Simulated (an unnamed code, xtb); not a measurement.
**C3H2ClF: 5 structures ranked**

5 gas-phase structures of C3H2ClF, from a drawn sample of its isomers (lower ones may exist). Each was relaxed with GFN2-xTB:

A. `FC1(Cl)C=C1`, a singlet
B. `F[C@@H]1C=C1Cl`, a singlet
C. `FC1=C(Cl)C1`, a singlet
D. `FC1=C[C@@H]1Cl`, a singlet
E. `C#C[C@H](F)Cl`, a singlet

Q: Which do you expect lowest at r2SCAN-D4/def2-SVP//GFN2-xTB, and how would the others follow?

A: Calculated order at r2SCAN-D4/def2-SVP//GFN2-xTB: E (0.000), A (0.070), B (0.135), D (0.337), C (0.598) eV.

Energies above the lowest of each column, in eV; the last columns are at r2SCAN-D4/def2-SVP geometries (a dash: not run or not comparable):

| structure | GFN2-xTB | HF/STO-3G | r2SCAN-D4/def2-SVP//GFN2-xTB | r2SCAN-D4/def2-SVP | CCSD(T)/def2-SVP + ΔMP2/def2-TZVPP |
| --- | --- | --- | --- | --- | --- |
| E | 0.000 | 0.000 | 0.000 | 0.000 | 0.000 |
| A | 0.427 | 0.499 | 0.070 | 0.065 | 0.422 |
| B | 0.315 | 0.820 | 0.135 | 0.140 | 0.453 |
| D | 0.599 | 0.528 | 0.337 | 0.333 | 0.735 |
| C | 0.592 | 0.817 | 0.598 | 0.618 | – |

Every level run on E puts it lowest or level with the lowest. Frequencies (r2SCAN-D4/def2-SVP) were run for A, B, D, E alone. ΔMP2 is the change of the MP2 energy from the smaller to the larger basis.

Over these structures GFN2-xTB departs from r2SCAN-D4/def2-SVP//GFN2-xTB by 0.129 eV on average once a common shift is removed. The r2SCAN-D4/def2-SVP//GFN2-xTB energy: about 1.1 s on a shared host (unnamed code, xtb 6.7.1).

Hardware used for the timed runs behind this: 2 threads of Intel Xeon at 2.7 GHz. The machines were shared, and the unnamed code was a development build.
